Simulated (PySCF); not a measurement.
**Highest orbital energy against ionisation energy along the noble gases**

Calculated with PySCF 2.14, no spin-orbit coupling. Each cell gives −ε(HOMO) / ΔSCF in eV; NIST values include spin-orbit coupling, (s) semi-empirical, (t) theoretical.

```
                            species              UHF              LDA              PBE             PBE0           r2SCAN  NIST (lowest levels)
 He (aug-cc-pVTZ-DK, spin-free X2C)  24.977 / 23.463  15.517 / 24.308  15.757 / 24.472  18.216 / 24.456  16.534 / 24.629                24.587
 Ne (aug-cc-pVTZ-DK, spin-free X2C)  23.145 / 19.673  13.559 / 22.195  13.343 / 21.662  15.996 / 21.455  13.989 / 21.493                21.565
 Ar (aug-cc-pVTZ-DK, spin-free X2C)  16.073 / 14.548  10.400 / 15.984  10.277 / 15.699  11.971 / 15.708  10.725 / 15.760                15.760
 Kr (aug-cc-pVTZ-DK, spin-free X2C)  14.240 / 13.044   9.400 / 14.329   9.251 / 14.027  10.742 / 14.070   9.656 / 14.143                14.000
Xe (aug-cc-pVTZ-DK3, spin-free X2C)  12.425 / 11.468   8.399 / 12.641   8.240 / 12.342   9.527 / 12.404   8.596 / 12.432                12.130
Rn (aug-cc-pVTZ-DK3, spin-free X2C)  11.640 / 10.769   7.923 / 11.936   7.741 / 11.619   8.946 / 11.676   8.074 / 11.672                10.748
```

How far is −ε(HOMO) from ΔSCF on average for each method, and why?

UHF 1.59 eV; LDA -6.03 eV; PBE -5.87 eV; PBE0 -4.06 eV; r2SCAN -5.43 eV. Hartree-Fock orbital energies lack relaxation and so exceed the ΔSCF value; semilocal functionals have convex E(N) from self-interaction, so their HOMO lies far too high; exact exchange moves hybrids part of the way back.
